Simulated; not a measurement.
**Question.** Name a neutral molecule of C, F and H with ideal-gas entropy at 298 K and 1 bar (rigid rotor, harmonic PBE0-D4/def2-TZVP) between 309 and 325 J/(mol·K) and HOMO–LUMO gap (B3LYP/def2-TZVPP) between 9.50 and 9.80 eV (PBE0-D4/def2-TZVP geometry).

**Answer.** `FC1(F)CCC1` (311 J/(mol·K), 9.58 eV); `CC(C)CF` (322 J/(mol·K), 9.61 eV); `CCC(C)F` (324 J/(mol·K), 9.72 eV). Other molecules can fit too; these were computed, each in one conformer that needn't be the lowest.

B3LYP here is the variant with VWN-RPA as its local correlation; programs differ in this.

Wall-clock times of runs on species here: PBE0-D4/def2-TZVP vibrational analysis (3 runs), 2.9 to 3.3 min each. They ran on 4 threads of Arm Neoverse V1 (where recorded). Some shared hosts; development build.
